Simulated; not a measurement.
## Molecular dynamics of C2H4ClF

Input:

```yaml
crystal:
  periodic: [false, false, false]
  atoms:
    - { symbol: Cl, position_ang: [-1.498723, -0.937989, 1.386886] }
    - { symbol: C, position_ang: [-0.360222, 0.235233, -0.719959] }
    - { symbol: F, position_ang: [-0.591201, -0.678549, -1.670256] }
    - { symbol: H, position_ang: [-1.090554, 1.079682, -0.686036] }
    - { symbol: C, position_ang: [0.775005, 0.143272, 0.180347] }
    - { symbol: H, position_ang: [1.56987, -0.544023, -0.137675] }
    - { symbol: H, position_ang: [1.122805, 1.111928, 0.562783] }
    - { symbol: H, position_ang: [0.07302, -0.409554, 1.083809] }
basis:
  gaussian: { orbitals: STO-3G }
hamiltonian:
  xc: b3lyp
  dispersion: d4
md:
  timestep: 0.5
  n_steps: 200
  ensemble: nve
  temperature: 100.0
  initial_velocities: maxwell_boltzmann
  seed: 10228
```

Launched with:

```bash
$ dft run input.yaml --threads 1 --pin off --max-ram 2048MiB --backend cpu --events-out ev --progress --plain --runs-dir out
```

It starts at the highest image of a converged band. Of that band: Neighbouring images differ by up to 1.7 eV, so the band resolves the path poorly. A vibrational analysis at the climbing image gives one clearly imaginary mode, 1461i cm⁻¹: a first-order saddle point.

Output, in part (step lines, the closing report, with atoms numbered from 0):

```
md step     0: t =     0.00 fs  T =   100.0 K  F+E_penalty+E_count = -17174.37030163 eV  E_kin = 0.077556 eV  conserved = -17174.29274563 eV  (25 SCF iters)
md step     1: t =     0.50 fs  T =    98.0 K  F+E_penalty+E_count = -17174.36869064 eV  E_kin = 0.075973 eV  conserved = -17174.29271804 eV  (31 SCF iters)
md step     2: t =     1.00 fs  T =    92.2 K  F+E_penalty+E_count = -17174.36414835 eV  E_kin = 0.071512 eV  conserved = -17174.29263601 eV  (31 SCF iters)
md step     3: t =     1.50 fs  T =    84.4 K  F+E_penalty+E_count = -17174.35796333 eV  E_kin = 0.065437 eV  conserved = -17174.29252651 eV  (29 SCF iters)
md step     4: t =     2.00 fs  T =    76.6 K  F+E_penalty+E_count = -17174.35184998 eV  E_kin = 0.059423 eV  conserved = -17174.29242709 eV  (25 SCF iters)
md step     5: t =     2.50 fs  T =    70.9 K  F+E_penalty+E_count = -17174.34736761 eV  E_kin = 0.054998 eV  conserved = -17174.29236933 eV  (25 SCF iters)
md step     6: t =     3.00 fs  T =    68.4 K  F+E_penalty+E_count = -17174.34543525 eV  E_kin = 0.053072 eV  conserved = -17174.29236368 eV  (25 SCF iters)
md step     7: t =     3.50 fs  T =    69.3 K  F+E_penalty+E_count = -17174.34617017 eV  E_kin = 0.053775 eV  conserved = -17174.29239496 eV  (23 SCF iters)
[... lines left out ...]
Total energy: -17176.27258765 eV, -631.2163751006 hartree
Atom 0 at    -1.450670    -0.916993     1.227718 Å, force    -0.028760    -0.155973    -1.185265 eV/Å
Atom 1 at    -0.684184    -0.039573    -0.332229 Å, force     3.398876     1.520778     2.397057 eV/Å
Atom 2 at    -0.639600    -0.537571    -1.561772 Å, force    -0.328930    -2.988941    -2.288293 eV/Å
Atom 3 at    -1.349491     0.810757    -0.495211 Å, force    -0.384519     1.735743     1.261942 eV/Å
Atom 4 at     0.962652     0.126724     0.132254 Å, force    -2.516587     1.173175     0.413683 eV/Å
Atom 5 at     1.061351    -0.696680     0.845843 Å, force     0.834518    -0.575181    -0.457130 eV/Å
Atom 6 at     1.627690     0.162980    -0.755732 Å, force    -0.334882    -0.665684     0.249014 eV/Å
Atom 7 at     1.182109     1.037139     0.734032 Å, force    -0.639717    -0.043917    -0.391008 eV/Å
Dipole moment:     0.267831     0.274035    -0.324798 e Å
```

The steps, from the saved trajectory:

```
time (fs)  T (K)  potential energy less start (eV)  conserved less start (meV/atom)
      0.0    100                             0.000                             0.00
      3.0     68                             0.025                             0.05
      6.0    113                            -0.010                             0.06
      9.0    365                            -0.205                             0.03
     12.0    749                            -0.503                             0.02
     15.0   1145                            -0.811                            -0.03
     18.0   1505                            -1.090                             0.00
     21.0   1908                            -1.402                             0.00
     24.0   2346                            -1.743                            -0.04
     27.0   2736                            -2.045                            -0.07
     30.0   2784                            -2.084                            -0.23
     33.0   2124                            -1.570                            -0.03
     36.0   1727                            -1.261                             0.09
     39.0   2138                            -1.583                            -0.25
     42.0   2026                            -1.495                            -0.06
     45.0   2047                            -1.510                             0.04
     48.0   2778                            -2.078                            -0.20
     51.0   2984                            -2.239                            -0.25
     54.0   2284                            -1.695                            -0.08
     57.0   1390                            -1.001                             0.02
     60.0    890                            -0.613                             0.02
     63.0    811                            -0.551                            -0.01
     66.0    889                            -0.612                            -0.05
     69.0   1188                            -0.843                             0.10
     72.0   2188                            -1.620                            -0.15
     75.0   2801                            -2.097                            -0.27
     78.0   2457                            -1.829                            -0.16
     81.0   1844                            -1.352                             0.01
     84.0   1939                            -1.427                            -0.07
     87.0   2352                            -1.748                            -0.23
     90.0   2374                            -1.764                            -0.13
     93.0   2219                            -1.644                            -0.15
     96.0   1934                            -1.422                             0.02
     99.0   2301                            -1.707                            -0.04
```

All steps were run. The conserved energy stayed within 0.3 meV per atom of its start (net change -0.13 meV per atom), so the integration is sound. The system heated up, since it started high on the potential surface and ran downhill. A run of 0.1 ps of so small a system gives no equilibrium averages. The orbitals stay closed-shell, which can raise the energy where a bond breaks towards radicals; this wasn't checked here. Limits of this set-up: minimal basis.

The step under study would form Cl1–H8 and break Cl1–C2, C5–H8. These pairs go: Cl1–H8 1.69 → 3.32 Å, Cl1–C2 2.67 → 1.95 Å, C5–H8 1.27 → 1.11 Å. In the last frame they stand as before the step (other bonds may differ from the relaxed reactants and products). It ends as one piece, C2H4ClF. Pairs count as bonded within 1.25 times the sum of covalent radii (0.12 Å more for H–H).

Last frame:

```xyz
8
Properties=species:S:1:pos:R:3
Cl -1.451 -0.917 1.228
C -0.684 -0.040 -0.332
F -0.640 -0.538 -1.562
H -1.349 0.811 -0.495
C 0.963 0.127 0.132
H 1.061 -0.697 0.846
H 1.628 0.163 -0.756
H 1.182 1.037 0.734
```

The run took 4.3 min on 1 thread of Arm Neoverse V1 (shared host), peak memory 0.19 GiB.
